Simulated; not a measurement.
Reaction: C3H4 (propa-1,2-diene, SMILES C=C=C) → C3H3 (SMILES [CH]=C=C, doublet) + H (doublet) (the C-H bond breaks)
Each species at its own B3LYP-D3(BJ)/def2-TZVP minimum.

Quantity: bond dissociation energy (enthalpy at 298 K, B3LYP-D3(BJ) rigid-rotor harmonic-oscillator terms), in kcal/mol. Open shells are spin-unrestricted; no spin-orbit coupling. CBS(X,Y): correlation extrapolated as X^-3, Hartree-Fock from the larger set (Q,5: extrapolated as (X+1)exp(-9√X)). A bracket is a step between two methods taken in the basis named. The functionals are non-relativistic, so their misses hold any scalar relativity. Double hybrids freeze cores in their MP2 part. 'core' is core correlation in cc-pwCVTZ, 'X2C' scalar relativity in cc-pVTZ-DK, both at CCSD(T). Where a partner has so few electrons that a lower coupled-cluster level is exact, that level stands in. The UHF reference of C3H3 ([CH]=C=C, doublet) is spin-contaminated (<S^2> up to 0.21 over the pure value in the sets run).

CCSD(T)/CBS(cc-pVQZ,cc-pV5Z) + [CCSDT(Q) - CCSD(T)]/cc-pVDZ + core + X2C gives 90.7 kcal/mol.

Question: How far off this value is PBE/def2-TZVPD, in which direction, and which of these levels come nearer: PBE0/def2-TZVPD, wB97M-V/def2-TZVPD, B2PLYP/def2-TZVPD, CCSD(T)/CBS(cc-pVQZ,cc-pV5Z) + core + X2C?

Answer: PBE gives 88.5 kcal/mol, 2.2 kcal/mol below it. Differences of the others: PBE0/def2-TZVPD -2.5; wB97M-V/def2-TZVPD 0.7; B2PLYP/def2-TZVPD -2.2; CCSD(T)/CBS(cc-pVQZ,cc-pV5Z) + core + X2C 0.4 kcal/mol. Nearer than PBE: wB97M-V/def2-TZVPD, CCSD(T)/CBS(cc-pVQZ,cc-pV5Z) + core + X2C.
